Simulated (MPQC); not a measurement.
# H2Si (SiH2): MP2/pc-2 (Cartesian functions)

What is the energy difference between two shapes of H2Si (SiH2) at MP2/pc-2 (Cartesian functions)? 

The results are computed with MPQC 2.3.1.

## 1. Starting point

H2Si: 3 atoms, total charge 0, spin state singlet. SMILES: `[H][Si][H]`. Geometry: a GFN2-xTB relaxation, a rough one for these elements and not checked as a minimum.

Bond lengths: Si1–H2 1.486 Å, Si1–H3 1.485 Å. Angles: H2–Si1–H3 97.1°.

## 2. A single-point energy at MP2/pc-2 (Cartesian functions)

The input, job.in:

```
% H2Si
molecule<Molecule>: (
    symmetry = auto
    unit = angstrom
    { atoms geometry } = {
        Si [ 0.005220 -0.008160 -0.655700 ]
        H  [ 1.110230 -0.020010 0.337410 ]
        H  [ -1.115450 0.028170 0.318290 ]
    }
)
basis<GaussianBasisSet>: (
    name = "pc-2"
    molecule = $:molecule
    puream = no
)
mpqc: (
    checkpoint = no
    savestate = no
    restart = no
    do_energy = yes
    do_gradient = no
    optimize = no
    mole<MBPT2>: (
        molecule = $:molecule
        basis = $:basis
        memory = 1000000000
        method = mp
        nfzc = 5
        reference<CLHF>: (
            molecule = $:molecule
            basis = $:basis
            total_charge = 0
            memory = 1000000000
            print_evals = yes
            maxiter = 80
            guess_wavefunction<CLHF>: (
                molecule = $:molecule
                total_charge = 0
                memory = 1000000000
                value_accuracy = 1e-3
                basis<GaussianBasisSet>: (
                    name = "MINI (Huzinaga)"
                    molecule = $:molecule
                )
            )
        )
    )
)
```

Launch:

```
$ mpqc job.in > job.out
```

Standard output:

```text
MPQC: Massively Parallel Quantum Chemistry
                                   Version 2.3.1

  Using IntegralV3 by default for molecular integrals evaluation

  Molecule: setting point group to cs

      CLSCF::init: total charge = 0

      Starting from core Hamiltonian guess

      Using symmetric orthogonalization.
      n(basis):             9     2
      Maximum orthogonalization residual = 2.0062
      Minimum orthogonalization residual = 0.204273
      docc = [ 7 1 ]
      nbasis = 11

  CLSCF::init: total charge = 0

  Projecting guess wavefunction into the present basis set

      SCF::compute: energy accuracy = 1.0000000e-03

      nuclear repulsion energy =   10.2121895841

      integral intermediate storage = 29948 bytes
      integral cache = 999968996 bytes
      Beginning iterations.  Basis is MINI (Huzinaga).
      iter     1 energy = -288.3218268074 delta = 6.57892e-01
      iter     2 energy = -288.4255418986 delta = 1.22277e-01
      iter     3 energy = -288.4280722771 delta = 2.54519e-02
      iter     4 energy = -288.4281220136 delta = 4.75075e-03

      HOMO is     7  A' =  -0.361959
      LUMO is     2  A" =  -0.027229

      total scf energy = -288.4281220136

      Projecting the guess density.

[... 35 lines left out ...]
  nuclear repulsion energy =   10.2121895841
[... 5 lines left out ...]
  iter     2 energy = -290.0214447967 delta = 2.48818e-02
[... 1 line left out ...]
  iter     4 energy = -290.0254072696 delta = 9.39003e-04
[... 1 line left out ...]
  iter     6 energy = -290.0254572229 delta = 8.09629e-05
[... 1 line left out ...]
  iter     8 energy = -290.0254575157 delta = 9.40301e-06
[... 1 line left out ...]
  iter    10 energy = -290.0254575158 delta = 3.16584e-07
[... 1 line left out ...]
  iter    12 energy = -290.0254575158 delta = 1.93464e-08
[... 54 lines left out ...]
Value of the MolecularEnergy: -290.1311472765
[... 55 lines left out ...]
      Electronic basis:
        GaussianBasisSet:
          nbasis = 69
          nshell = 24
          nprim  = 65
          name = "pc-2"
      SCF Parameters:
        maxiter = 80
        density_reset_frequency = 10
        level_shift = 0.000000

      CLSCF Parameters:
        charge = 0
        ndocc = 8
        docc = [ 7 1 ]

                             CPU  Wall
mpqc:                      10.27 10.31
  calc:                    10.22 10.26
    mp2-mem:               10.22 10.26
      mp2 passes:           1.64  1.64
        3. q.t.:            0.01  0.01
        4. q.t.:            0.01  0.01
        compute ecorr:      0.00  0.00
        divide (ia|jb)'s:   0.00  0.00
        erep+1.qt+2.qt:     1.63  1.63
      vector:               8.53  8.56
[... 5 lines of this table left out ...]
          ao_gmat:          8.21  8.24
          init pmax:        0.00  0.00
          local data:       0.01  0.01
          setup:            0.02  0.02
          sum:              0.00  0.00
          symm:             0.02  0.02
[... 7 lines of this table left out ...]
        ao_gmat:            0.01  0.01
        init pmax:          0.00  0.00
        local data:         0.00  0.00
        setup:              0.00  0.00
        sum:                0.00  0.00
        symm:               0.00  0.00
```

Wall time 11 s (1 thread of Intel Xeon at 2.50GHz (Skylake/Cascade Lake), shared host).

## 3. The distorted shape

The input, input.in:

```
% emacs should use -*- KeyVal -*- mode
molecule<Molecule>: (
  symmetry = auto
  unit = angstrom
  { atoms geometry } = {
    Si [ 0.070388 -0.006210 -0.683313 ]
    H  [ 1.064953 -0.077242 0.344249 ]
    H  [ -1.072746 0.033772 0.354714 ]
  }
)
basis<GaussianBasisSet>: (
  name = "pc-2"
  molecule = $:molecule
  puream = no
)
mpqc: (
  checkpoint = no
  savestate = no
  restart = no
  do_energy = yes
  do_gradient = no
  optimize = no
  mole<MBPT2>: (
    molecule = $:molecule
    basis = $:basis
    memory = 1000000000
    method = mp
    nfzc = 5
    reference<CLHF>: (
      molecule = $:molecule
      basis = $:basis
      total_charge = 0
      memory = 1000000000
      print_evals = yes
      maxiter = 80
      guess_wavefunction<CLHF>: (
        molecule = $:molecule
        total_charge = 0
        memory = 1000000000
        value_accuracy = 1e-3
        basis<GaussianBasisSet>: (
          name = "MINI (Huzinaga)"
          molecule = $:molecule
        )
      )
    )
  )
)
```

Launch:

```
$ mpqc input.in > input.out
```

Standard output, shortened:

```text
MPQC: Massively Parallel Quantum Chemistry
[...]
      CLSCF::init: total charge = 0
[...]
      nbasis = 11
[...]
      iter     1 energy = -288.3159169448 delta = 6.58919e-01
[...]
      LUMO is     2  A" =  -0.027275
[...]
  iter    12 energy = -290.0236100723 delta = 1.43034e-08
[...]
Value of the MolecularEnergy: -290.1297435796
[...]
```

Wall time 9.3 s (1 thread of Intel Xeon at 2.50GHz (Skylake/Cascade Lake), shared host).

## 4. Results

Level: MP2/pc-2 (Cartesian functions), 5 core orbitals frozen.

| quantity | value |
| --- | --- |
| first shape: total energy | -290.13115 Eh |
| first shape: HOMO energy (Hartree–Fock orbitals) | -8.99 eV |
| first shape: LUMO energy (Hartree–Fock orbitals) | 0.07 eV |
| first shape: HOMO–LUMO gap (Hartree–Fock orbitals) | 9.06 eV |
| first shape: correlation energy (5 core orbitals frozen) | -105.7 mEh |
| distorted shape: total energy | -290.12974 Eh |
| distorted shape: HOMO energy (Hartree–Fock orbitals) | -9.16 eV |
| distorted shape: LUMO energy (Hartree–Fock orbitals) | 0.07 eV |
| distorted shape: HOMO–LUMO gap (Hartree–Fock orbitals) | 9.23 eV |
| distorted shape: correlation energy (5 core orbitals frozen) | -106.1 mEh |
| energy change with the atoms displaced | 0.038 eV |

With the atoms displaced the energy rises by 0.04 eV (3.7 kJ/mol). The first shape isn't relaxed at this level, so the change isn't measured from a minimum.
